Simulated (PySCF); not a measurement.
Constitutional and geometric isomers with formula C2H4O2. All species are isolated molecules in the gas phase. One relaxed conformer stands for each flexible species; it need not be the lowest. Strings in code marks are SMILES.

The HOMO–LUMO gap from two functionals at the same geometries (PBE0-D3(BJ)/def2-TZVP), both in PySCF: PBE-D3(BJ)/def2-TZVP and PBE0-D3(BJ)/def2-TZVP. 

```csv
species,PBE0-D3(BJ)/def2-TZVP (eV)
"`OC(O)=C` (O–C–O–H torsion -42°, O–C–O–H torsion -42°)",7.29
`CC(=O)O` (O–C–O–H torsion 0°),8.39
`COC=O` (C–O–C–O torsion 0°),8.42
```

**Question.** What does PBE-D3(BJ)/def2-TZVP give for each?

**Answer.** 
- `OC(O)=C` (O–C–O–H torsion -42°, O–C–O–H torsion -42°): 5.17
- `CC(=O)O` (O–C–O–H torsion 0°): 5.52
- `COC=O` (C–O–C–O torsion 0°): 5.56
Over these rows, drawn at random from the members with no instability flagged (it was tested for open shells, ions and some series alone), PBE minus PBE0-D3(BJ): mean -2.62 eV, from -2.87 eV to -2.12 eV.
